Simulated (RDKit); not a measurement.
# One shape, several levels: C6H6 (tetracyclo[2.2.0.02,6.03,5]hexane)

Wanted: a comparison of 3 runs (MMFF94, UFF, extended Hückel) of C6H6 (tetracyclo[2.2.0.02,6.03,5]hexane). 

Program for the calculation: RDKit 2026.09.1.

1 further run of the same task is left out (set aside as unsound or not needed).

## 1. The molecule

C6H6: 12 atoms, total charge 0, spin state singlet. SMILES: `C12C3C1C1C2C31`. Geometry: relaxed at PBE0-D4/def2-TZVP. 

Bond lengths: C1–C2 1.512 Å, C1–C3 1.512 Å, C2–C3 1.512 Å, C3–C4 1.547 Å, C1–C5 1.547 Å, C4–C5 1.512 Å, C2–C6 1.548 Å, C4–C6 1.512 Å, C5–C6 1.512 Å, C1–H7 1.081 Å, C2–H8 1.081 Å, C3–H9 1.081 Å, C4–H10 1.081 Å, C5–H11 1.081 Å, C6–H12 1.081 Å. Some angles: C1–C2–C3 60.0°, C1–C2–C6 90.0°, C3–C2–C6 90.0°, C2–C1–C3 60.0°, C2–C1–C5 90.0°, C3–C1–C5 90.0°, C1–C3–C2 60.0°, C1–C3–C4 90.0°, C2–C3–C4 90.0°, C3–C4–C5 90.0°.

## 2. A single-point energy at MMFF94 (run 1)

File mol.sdf:

```

     RDKit          3D

 12 15  0  0  0  0  0  0  0  0999 V2000
   -0.8342   -0.7793   -0.2286 C   0  0  1  0  0  0  0  0  0  0  0  0
    0.5695   -0.6635   -0.7777 C   0  0  2  0  0  0  0  0  0  0  0  0
    0.3521   -0.8702    0.7039 C   0  0  1  0  0  0  0  0  0  0  0  0
    0.3066    0.6626    0.9112 C   0  0  2  0  0  0  0  0  0  0  0  0
   -0.8796    0.7535   -0.0214 C   0  0  1  0  0  0  0  0  0  0  0  0
    0.5240    0.8694   -0.5704 C   0  0  2  0  0  0  0  0  0  0  0  0
   -1.5972   -1.5145   -0.4432 H   0  0  0  0  0  0  0  0  0  0  0  0
    1.0821   -1.2934   -1.4912 H   0  0  0  0  0  0  0  0  0  0  0  0
    0.6672   -1.6881    1.3368 H   0  0  0  0  0  0  0  0  0  0  0  0
    0.5785    1.3001    1.7409 H   0  0  0  0  0  0  0  0  0  0  0  0
   -1.6858    1.4736   -0.0391 H   0  0  0  0  0  0  0  0  0  0  0  0
    0.9936    1.6947   -1.0872 H   0  0  0  0  0  0  0  0  0  0  0  0
  2  1  1  0
  3  2  1  0
  3  1  1  0
  4  3  1  0
  5  4  1  0
  5  1  1  0
  6  5  1  0
  6  4  1  0
  6  2  1  0
  1  7  1  6
  2  8  1  6
  3  9  1  1
  4 10  1  1
  5 11  1  1
  6 12  1  1
M  END
$$$$
```

File ff.py:

```python
import json
import numpy as np
from rdkit import Chem
from rdkit.Chem import AllChem

mol = Chem.MolFromMolFile("mol.sdf", removeHs=False)
symbols = [a.GetSymbol() for a in mol.GetAtoms()]
start = mol.GetConformer().GetPositions().copy()

props = AllChem.MMFFGetMoleculeProperties(mol, mmffVariant="MMFF94")
ff = AllChem.MMFFGetMoleculeForceField(mol, props)
e = ff.CalcEnergy()
g = np.array(ff.CalcGrad()).reshape(-1, 3)
print(f"MMFF94 energy {e:.5f} kcal/mol, gradient norm {np.linalg.norm(g):.4f} kcal/mol/angstrom")
print("atom  type  charge   gradient")
for i, a in enumerate(symbols):
    print(f"{a:<2}{i + 1:<3} {props.GetMMFFAtomType(i):4d} {props.GetMMFFPartialCharge(i):8.4f}  " + " ".join(f"{c:9.4f}" for c in g[i]))
names = ["Bond", "Angle", "StretchBend", "Oop", "Torsion", "VdW", "Ele"]
terms = []
for name in names:
    for other in names:
        getattr(props, f"SetMMFF{other}Term")(other == name)
    terms.append(AllChem.MMFFGetMoleculeForceField(mol, props).CalcEnergy())
    print(f"{name:<12} {terms[-1]:11.5f} kcal/mol")
json.dump(dict(symbols=symbols, start=start.tolist(), energy=e, gradient=g.tolist(), charges_other=[props.GetMMFFPartialCharge(i) for i in range(len(symbols))], atom_types=[str(props.GetMMFFAtomType(i)) for i in range(len(symbols))], energy_term_names=names, energy_terms=terms), open("results.json", "w"))
```

Started as:

```console
$ python ff.py
```

Standard output:

```text
MMFF94 energy 52.65160 kcal/mol, gradient norm 61.3935 kcal/mol/angstrom
atom  type  charge   gradient
C 1     22  -0.1000    -3.0746  -18.6145   -3.0315
C 2     22  -0.1000     2.8583  -18.2192   -5.3936
C 3     22  -0.1000     1.8860  -18.9513    0.8158
C 4     22  -0.1000     0.7789   18.1823    5.8793
C 5     22  -0.1000    -4.0776   18.5172    1.9787
C 6     22  -0.1000     1.6537   19.0807   -0.2703
H 7      5   0.1000   -13.8424   -7.8222   -3.1244
H 8      5   0.1000     9.0149   -5.9116  -12.0436
H 9      5   0.1000     5.4988   -9.3261   12.0806
H 10     5   0.1000     5.0345    6.0716   14.1532
H 11     5   0.1000   -14.3161    7.5671   -1.0439
H 12     5   0.1000     8.5856    9.4259  -10.0002
Bond             2.09744 kcal/mol
Angle           35.08412 kcal/mol
StretchBend      0.64575 kcal/mol
Oop              0.00000 kcal/mol
Torsion         11.90961 kcal/mol
VdW             -0.11460 kcal/mol
Ele              3.02927 kcal/mol
```

Run time: 0.16 s. Hardware: 1 thread of Arm Neoverse V2, shared host.

## 3. A single-point energy at UFF (run 2)

mol.sdf is that of step 2.

File job.py:

```python
# UFF energy with RDKit
import json
import numpy as np
from rdkit import Chem
from rdkit.Chem import AllChem

mol = Chem.MolFromMolFile("mol.sdf", removeHs=False)
symbols = [a.GetSymbol() for a in mol.GetAtoms()]
start = mol.GetConformer().GetPositions().copy()

ff = AllChem.UFFGetMoleculeForceField(mol)
e = ff.CalcEnergy()
g = np.array(ff.CalcGrad()).reshape(-1, 3)
print(f"UFF energy {e:.5f} kcal/mol, gradient norm {np.linalg.norm(g):.4f} kcal/mol/angstrom")
json.dump(dict(symbols=symbols, start=start.tolist(), energy=e, gradient=g.tolist()), open("results.json", "w"))
```

Started as:

```console
$ python job.py
```

Standard output:

```text
UFF energy 796.88867 kcal/mol, gradient norm 125.1223 kcal/mol/angstrom
```

Wall time 0.16 s (1 thread of Arm Neoverse V2, shared host).

## 4. The charge distribution at extended Hückel (run 3)

File mol.xyz:

```xyz
12

C     -0.834200    -0.779300    -0.228600
C      0.569500    -0.663500    -0.777700
C      0.352100    -0.870200     0.703900
C      0.306600     0.662600     0.911200
C     -0.879600     0.753500    -0.021400
C      0.524000     0.869400    -0.570400
H     -1.597200    -1.514500    -0.443200
H      1.082100    -1.293400    -1.491200
H      0.667200    -1.688100     1.336800
H      0.578500     1.300100     1.740900
H     -1.685800     1.473600    -0.039100
H      0.993600     1.694700    -1.087200
```

File ff.py:

```python
import json
import numpy as np
from rdkit import Chem
from rdkit.Chem import AllChem
from rdkit.Chem import rdDetermineBonds
from rdkit.Chem import rdEHTTools

mol = Chem.MolFromXYZFile("mol.xyz")
symbols = [a.GetSymbol() for a in mol.GetAtoms()]
start = mol.GetConformer().GetPositions().copy()

ok, res = rdEHTTools.RunMol(mol, keepOverlapAndHamiltonianMatrices=True)
if not ok:
    raise RuntimeError("the extended Hueckel run failed")
eps = np.array(res.GetOrbitalEnergies())
nel = res.numElectrons
homo = (nel + 1) // 2 - 1
print(f"{res.numOrbitals} orbitals, {nel} valence electrons, sum of one-electron energies {res.totalEnergy:.4f} eV")
for i in range(max(0, homo - 5), min(len(eps), homo + 6)):
    print(f"{i + 1:4d} {eps[i]:10.4f} eV", "(HOMO)" if i == homo else "(LUMO)" if i == homo + 1 else "")
q = np.array(res.GetAtomicCharges())
print("Mulliken charges:", " ".join(f"{a}{i + 1}={c:+.3f}" for i, (a, c) in enumerate(zip(symbols, q))))
op = res.GetReducedOverlapPopulationMatrix()
pairs = [(k, i, op[i * (i + 1) // 2 + k]) for i in range(len(symbols)) for k in range(i) if abs(op[i * (i + 1) // 2 + k]) > 0.1]
print("reduced overlap populations above 0.1")
for k, i, p in pairs:
    print(f"  {symbols[k]}{k + 1}-{symbols[i]}{i + 1} {p:7.3f}")
json.dump(dict(symbols=symbols, start=start.tolist(), energy=res.totalEnergy * 23.060548, homo=eps[homo], lumo=eps[homo + 1] if homo + 1 < len(eps) else None, orbital_energies=eps.round(4).tolist(), charges_mulliken=q.tolist(), bond_orders=[[k + 1, i + 1, round(p, 4)] for k, i, p in pairs], nel=nel), open("results.json", "w"))
```

Started as:

```console
$ python ff.py
```

Standard output:

```text
30 orbitals, 30 valence electrons, sum of one-electron energies -528.3132 eV
  10   -14.7505 eV
  11   -14.7504 eV
  12   -12.9030 eV
  13   -12.9029 eV
  14   -11.7959 eV
  15   -11.7958 eV (HOMO)
  16    -5.7029 eV (LUMO)
  17    -1.5091 eV
  18     0.7518 eV
  19     0.7531 eV
  20     2.8518 eV
Mulliken charges: C1=-0.034 C2=-0.034 C3=-0.034 C4=-0.034 C5=-0.034 C6=-0.034 H7=+0.034 H8=+0.034 H9=+0.034 H10=+0.034 H11=+0.034 H12=+0.034
reduced overlap populations above 0.1
  C1-C2   0.658
  C1-C3   0.658
  C2-C3   0.658
  C1-C4  -0.123
  C2-C4  -0.123
  C3-C4   0.666
  C1-C5   0.666
  C2-C5  -0.123
  C3-C5  -0.123
  C4-C5   0.658
  C1-C6  -0.123
  C2-C6   0.666
  C3-C6  -0.123
  C4-C6   0.658
  C5-C6   0.658
  C1-H7   0.794
  C2-H8   0.794
  C3-H9   0.794
  C4-H10   0.794
  C5-H11   0.794
  C6-H12   0.794
```

Wall time 0.16 s (1 thread of Arm Neoverse V2, shared host).

Atomic charges (e):

```csv
atom,Mulliken
C1,-0.034
C2,-0.034
C3,-0.034
C4,-0.034
C5,-0.034
C6,-0.034
H7,+0.034
H8,+0.034
H9,+0.034
H10,+0.034
H11,+0.034
H12,+0.034
```

## 5. Overview of the runs

```csv
run,level,task,energy (Eh),largest force (eV/Å),wall time
1,MMFF94,energy,0.083906,0.833,0.16 s
2,UFF,energy,1.269923,1.984,0.16 s
3,extended Hückel,properties,-19.415152,–,0.16 s
```

## 6. What came out

| quantity | value |
| --- | --- |
| run 3: sum of orbital energies | -19.41515 Eh |
| run 3: HOMO energy | -11.80 eV |
| run 3: LUMO energy | -5.70 eV |
| run 3: HOMO–LUMO gap | 6.09 eV |

Force-field and semi-empirical energies have zeros of their own, so their totals don't compare. All runs together took 0.48 s, the longest 0.16 s.
